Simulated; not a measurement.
Job for the program: U-wB97X-V/cc-pV(T+d)Z on CH4S (SMILES CS), a point of a bond scan (R = 5.834 Å). Files ending in .json are basis or fitting sets from the Basis Set Exchange.

Input:
```yaml
crystal:
  periodic: [false, false, false]
  atoms:
    - {symbol: C, position_ang: [-1.06958226, -0.43495700, 0.07830718]}
    - {symbol: S, position_ang: [4.22538065, 1.97695679, -0.34623192]}
    - {symbol: H, position_ang: [-1.21399815, -0.90357290, 1.04944709]}
    - {symbol: H, position_ang: [-1.78307393, 0.38050653, -0.02709364]}
    - {symbol: H, position_ang: [-1.24092581, -1.15563918, -0.71845383]}
    - {symbol: H, position_ang: [4.93428004, 0.84638127, -0.19583267]}
basis:
  gaussian:
    orbitals: cc-pV_T+d_Z.json
hamiltonian:
  xc: {name: wB97X-V}
magnetization: {spin_polarized: true, initial_magnetization: 0}
```

It printed:

```
WARN dft: RAYON_NUM_THREADS=2 ignored (pool sized by the plan → 2); use --threads N
Functional definition: wB97X-V
integrals: 0.04 GiB planned
705 factors; their error is unknown
integrals: 0.07 GiB planned
168 factors; integrals over basis functions are off by at most 4.2e-5 eV
mean field: 0.52 GiB planned
mean field evaluation 1: about -11924.4699 eV, gradient 1.8e1 eV
mean field evaluation 2: about -11908.8988 eV, gradient 4.9e1 eV
mean field evaluation 4: about -11923.9787 eV, gradient 2.0e1 eV
mean field evaluation 8: about -11929.4500 eV, gradient 2.3e-1 eV
mean field evaluation 16: about -11932.7507 eV, gradient 1.2e-4 eV
mean field evaluation 32: about -11932.7482 eV, gradient 5.3e-2 eV
mean field evaluation 64: about -11932.7502 eV, gradient 2.1e-1 eV
mean field -11932.75074352 eV, -438.5205015155 hartree, gradient 1.6e-6 eV, S^2 1.005910; 4 other end points of the search recorded, 0 dependent functions left out
reference -11932.75074175 eV, -438.5205014502 hartree; 13, 13 occupied and 112, 112 virtual orbitals, 705 factors
Total energy: -11932.75074175 eV, -438.5205014502 hartree
```

Self-consistency was reached. Its determinant has ⟨S²⟩ = 1.01, a mixture of spin states.

Cost: very roughly 30 core-seconds.
